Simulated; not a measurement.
Input (revPBE/def2-TZVPD):

Input:
```yaml
crystal:
  periodic: [false, false, false]
  atoms:
    - {symbol: O, position_ang: [-1.05613991, -0.38056162, -0.01204272]}
    - {symbol: C, position_ang: [0.01219483, 0.60892406, -0.01345114]}
    - {symbol: O, position_ang: [1.11918472, 0.07877032, 0.02005673]}
    - {symbol: H, position_ang: [-0.57752748, -1.23921390, 0.01659471]}
basis:
  gaussian:
    orbitals: def2-TZVPD
hamiltonian:
  xc: {name: revPBE}
total_charge: -1
output: {forces: true}
```

Output:

```
Functional definition: revPBE
integrals: 0.03 GiB planned
593 factors; their error is unknown
mean field: 0.30 GiB planned
mean field evaluation 1: about -5147.4110 eV, gradient 1.4e1 eV
mean field evaluation 2: about -5145.5770 eV, gradient 2.9e1 eV
mean field evaluation 4: about -5147.8660 eV, gradient 3.9e0 eV
mean field evaluation 8: about -5147.8983 eV, gradient 1.6e-1 eV
mean field evaluation 16: about -5147.8890 eV, gradient 4.8e-5 eV
mean field -5147.88903316 eV, -189.1814326042 hartree, gradient 4.8e-5 eV, S^2 0.000000; 0 other end points of the search recorded, 0 dependent functions left out
the calculation of the forces begins
reference -5147.88907153 eV, -189.1814340143 hartree; 12, 12 occupied and 114, 114 virtual orbitals, 593 factors
Total energy: -5147.88907153 eV, -189.1814340143 hartree
Atom 0 at    -1.056140    -0.380562    -0.012043 Å, force    -0.644248     0.436642    -0.022381 eV/Å
Atom 1 at     0.012195     0.608924    -0.013451 Å, force    -0.492792     0.074039    -0.011275 eV/Å
Atom 2 at     1.119185     0.078770     0.020057 Å, force     0.903060    -0.063884     0.019049 eV/Å
Atom 3 at    -0.577527    -1.239214     0.016595 Å, force     0.233980    -0.446797     0.014608 eV/Å
Dipole moment:     0.036919    -0.396903     0.009643 e Å
```

It need not be the lowest isomer of its formula. Whether it binds its extra electron was not tested at this geometry.
